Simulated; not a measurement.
Input file:

```yaml
crystal:
  periodic: [false, false, false]
  atoms:
    - {symbol: Al, position_ang: [0.000000, 0.000000, 0.008471]}
    - {symbol: O, position_ang: [0.000000, 0.000000, -1.585277]}
    - {symbol: H, position_ang: [0.000000, 0.000000, 1.576806]}
basis:
  gaussian: {orbitals: 6-31G}
total_charge: 1
magnetization: {spin_polarized: true, initial_magnetization: 1}
hamiltonian: {xc: {name: PBE-QIDH}}
correlation: {electrons: outside_noble_gas}
```

```sh
$ dft run in.yaml --threads 1 --pin off --events-out ev --progress --plain --max-ram 2393MiB
```

Roughly how long does this take on 1 thread of AMD EPYC 7R43, shared host, and how much host memory?

2 s wall and 0.1 GiB.

```
246 factors; integrals over basis functions are off by at most 1.1e-4 eV
mean field evaluation 1: about -8608.7055 eV, gradient 6.9e1 eV
mean field evaluation 2: about -8608.7184 eV, gradient 6.9e1 eV
mean field evaluation 4: about -8624.8408 eV, gradient 3.4e1 eV
mean field evaluation 8: about -8635.9645 eV, gradient 3.1e0 eV
mean field evaluation 16: about -8636.0532 eV, gradient 5.6e-3 eV
mean field evaluation 32: about -8636.9286 eV, gradient 2.6e-4 eV
mean field evaluation 64: about -8583.6181 eV, gradient 3.2e1 eV
mean field -8636.92862801 eV, -317.4012727590 hartree, gradient 3.8e-6 eV, S^2 0.753652; 4 other end points of the search recorded, 0 dependent functions left out
6 core orbitals not correlated: weight in the atoms' cores, before any rotation towards them, 1.000 or more for the frozen orbitals, at most 0.000 for the correlated occupied ones
reference -8636.92863887 eV, -317.4012731579 hartree; 5, 4 occupied and 13, 14 virtual orbitals, 246 factors
second order -3.59186265 eV of doubles, -0.00000000 eV of singles
Total energy: -8638.12592642 eV, -317.4452726638 hartree
```
